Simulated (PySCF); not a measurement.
1-fluoropropane, C3H7F.
Geometry (PBE0-D3(BJ)/def2-SVP, Å), atoms numbered from 1 in this order:
```xyz
11
C3H7F angstrom
C     -1.2684   -0.2197   -0.0449
C     -0.0057    0.6177    0.0755
C      1.2585   -0.2089    0.0480
F      1.3438   -0.9160   -1.1294
H     -1.3617   -0.9265    0.7954
H     -2.1703    0.4097   -0.0551
H     -1.2522   -0.8074   -0.9743
H      0.0408    1.3533   -0.7454
H     -0.0100    1.2001    1.0129
H      1.2733   -0.9338    0.8823
H      2.1536    0.4312    0.1329
```

Lines to be assigned: C 1s: 290.75 (area 1), 290.98 (area 1), 293.04 (area 1) eV; F 1s: 692.34 eV.

Method: PySCF 2.14.0, delta-SCF UKS SCAN, pcX-2 on the ionised atom, pcseg-1 elsewhere, spin-free X2C. Geometry: PBE0-D3(BJ)/def2-SVP, one conformer, isolated molecule.

**Question.** Order the carbon atoms by C 1s binding energy.

**Answer.** 290.75 eV: C1 (methyl carbon); 290.98 eV: C2 (chain CH2 carbon); 293.04 eV: C3 (sp3 C–F carbon). The listed C 1s values span 2.29 eV, from C1 (bonded to C and 3 H) to C3 (bonded to F, C and 2 H). The widest gap between neighbouring values is 2.06 eV, between 290.98 and 293.04 eV. Summing the Pauling electronegativity differences to the bonded atoms, each weighted by its formal bond order, gives -1.05 for the lowest site and +0.73 for the highest; no listed site has a larger sum than the highest.

Bonded neighbours of each site: C1: C and 3 H; C2: 2 C and 2 H; C3: F, C and 2 H; F4: C.

**Question.** Which photon energy gives electrons from C 1s of C1 a kinetic energy of 20 eV, and what is their de Broglie wavelength?

**Answer.** hν = 290.75 + 20 = 310.75 eV, recoil neglected; λ = 12.264 Å/√(E/eV) = 2.74 Å.

The PySCF run behind this (11 atoms in its input) took 21 s (wall time) on one thread (processor not recorded).
